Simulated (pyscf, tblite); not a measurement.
Routes from acetaldehyde (H₃C–CH=O) + O atom (O) [triplet]

Candidate steps break at most two bonds and form at most two. Each was searched with GFN2-xTB (tblite) first. Single points on ωB97X-D3(BJ)/def2-SVP structures (PySCF, gas phase). Energies: ωB97M-D3(BJ)/def2-TZVP, kcal/mol, from the separated reactants, triplet surface; ΔG‡ with ideal gas, 1 atm, RRHO with modes under 100 cm⁻¹ raised to 100, one conformer, R ln 2 for chiral ones without a mode under 150 cm⁻¹.

```json
[
 {"products": "•H₂C–CH=O + OH•", "type": "hydrogen abstraction", "ΔE‡": "10.7", "ΔE": "-4.2", "ΔG‡ 298 K": "13.5", "ΔG‡ 900 K": "28.0", "ν‡ (cm⁻¹)": "1692i"},
 {"products": "H₃C–O• + •HC=O", "type": "substitution at C", "ΔE‡": "39.2", "ΔE": "-3.5", "ΔG‡ 298 K": "44.0", "ΔG‡ 900 K": "57.8", "ν‡ (cm⁻¹)": "1173i"}
]
```

Candidates for which no direct saddle was found, with how the search ended (this doesn't prove that none exists):
- H₃C–O–C•=O + H: saddle search did not converge
- H₃C–C•=O + OH: search ended on a saddle between other species (taking the weakly bound aldehyde H is the known main channel of this reaction, so the fastest route is missing from the table)
- CH₃ + CO + OH: saddle found joins the same species on both sides

Plain bond fissions and candidates not yet searched are not listed, and one of them may be faster. Each barrier is that of the saddle found; lower ones may exist. Left out: orbital degeneracy and the spin-orbit lowering of OH, O. The orbital near-degeneracy of the XH₃O or XH₃S radical is left out.
